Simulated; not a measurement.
in.yaml

```yaml
crystal:
  periodic: [false, false, false]
  atoms:
    - {symbol: C, position_ang: [0.000000, 0.000000, -1.356800]}
    - {symbol: N, position_ang: [0.000000, 0.000000, -0.175700]}
    - {symbol: Si, position_ang: [0.000000, 0.000000, 1.532500]}
basis:
  gaussian: {orbitals: cc-pVDZ}
magnetization: {spin_polarized: true, initial_magnetization: 3}
hamiltonian: {xc: {name: B2PLYP}}
correlation: {electrons: outside_noble_gas}
```

```sh
$ dft run in.yaml --threads 1 --pin off --events-out ev --progress --plain --max-ram 2393MiB
```

**Question.** Roughly how long does this take on 1 thread of Arm Neoverse V2, shared host, and how much host memory?

**Answer.** 2.9 s wall and 0.16 GiB.

```
456 factors; integrals over basis functions are off by at most 9.7e-4 eV
mean field evaluation 1: about -10382.9747 eV, gradient 3.0e1 eV
mean field evaluation 2: about -10383.2406 eV, gradient 3.0e1 eV
mean field evaluation 4: about -10389.0810 eV, gradient 7.6e0 eV
mean field evaluation 8: about -10389.7378 eV, gradient 2.3e0 eV
mean field evaluation 16: about -10390.0888 eV, gradient 2.0e-1 eV
mean field evaluation 32: about -10389.1989 eV, gradient 8.0e0 eV
mean field -10390.09076715 eV, -381.8287930363 hartree, gradient 5.3e-6 eV, S^2 3.760407; 2 other end points of the search recorded, 0 dependent functions left out
7 core orbitals not correlated: weight in the atoms' cores, before any rotation towards them, 1.000 or more for the frozen orbitals, at most 0.000 for the correlated occupied ones
reference -10390.09088314 eV, -381.8287972989 hartree; 8, 5 occupied and 31, 34 virtual orbitals, 456 factors
second order -10.43929702 eV of doubles, -0.00000000 eV of singles
Total energy: -10392.90949334 eV, -381.9323793131 hartree
```
